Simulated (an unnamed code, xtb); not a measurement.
## Two structures of AlH5Si2

We compare a, `[Al][SiH2][SiH3]`, a singlet, with b, a singlet given by its coordinates. Both are isolated molecules in the gas phase, relaxed with B3LYP-D3(BJ)/def2-SVP.

a (Å):

```tsv
atom	x (Å)	y (Å)	z (Å)
Al	-0.1941	-2.2206	1.8985
Si	-0.5406	1.2800	-0.2494
Si	-0.2483	-1.0533	-0.4160
H	-0.5771	1.9816	-1.5686
H	0.5711	1.8736	0.5579
H	-1.8190	1.5813	0.4683
H	-1.3645	-1.5606	-1.2888
H	1.0201	-1.2684	-1.1966
```

b (Å):

```xyz
8

Al   -0.3885   -1.2064   -0.7105
Si   -2.1432   -1.0791   -2.2221
Si   -1.9022    0.9715   -0.9477
H     0.4693   -1.5403    0.5802
H    -2.2148   -1.7233   -0.7102
H    -3.0860    1.4470   -0.1718
H    -1.3392    2.0918   -1.7539
H    -0.8408    0.7835    0.1629
```

Close contacts (Å): Al1–Si2 2.32, Al1–Si3 2.66, Si2–Si3 2.43, Al1–H4 1.59, Al1–H5 1.90, Si2–H5 1.64, Si3–H6 1.49, Si3–H7 1.49, Si3–H8 1.55.

Q: Estimate which is lower in electronic energy at CCSD(T)/def2-TZVP, and by roughly how much.

A: The CCSD(T)/def2-TZVP calculation puts structure a lower, by 8.9 kcal/mol.

The same difference at several levels:

| level | geometry | E(b) − E(a) (kcal/mol) | departure from the last row (kcal/mol) | job, with rough time for the two |
| --- | --- | --- | --- | --- |
| B3LYP-D3(BJ)/def2-SVP | B3LYP-D3(BJ)/def2-SVP | +11.1 | +2.2 | optimisation, 2.8 min |
| HF/def2-TZVP | B3LYP-D3(BJ)/def2-SVP | +22.3 | +13.4 | part of the CCSD(T) run |
| MP2/def2-TZVP | B3LYP-D3(BJ)/def2-SVP | +5.4 | −3.5 | part of the CCSD(T) run |
| CCSD(T)/def2-TZVP | B3LYP-D3(BJ)/def2-SVP | +8.9 |  | single point, 46 s |

None of the levels shown reverses the order. The largest departure from CCSD(T)/def2-TZVP is that of HF/def2-TZVP, 13.4 kcal/mol. Levels run at GFN2-xTB geometries aren't shown.

With harmonic frequencies from B3LYP-D3(BJ)/def2-SVP (ideal gas, rigid rotor, one conformer each, 400 K, 1 atm): on the last row, ΔE + ΔZPE = +7.9, ΔH = +7.4, ΔG = +9.6 kcal/mol.

The correlated steps freeze 15 core orbitals. Mirror images aren't counted in ΔG. Codes used: unnamed code; the last row on 1 thread of Intel(R) Xeon(R) Processor @ 2.50GHz (Skylake/Cascade Lake) on a shared host.

Timing: on one thread of Intel Xeon at 2.5 GHz (Skylake/Cascade Lake). The machines were shared with other jobs. The unnamed code was a development build.
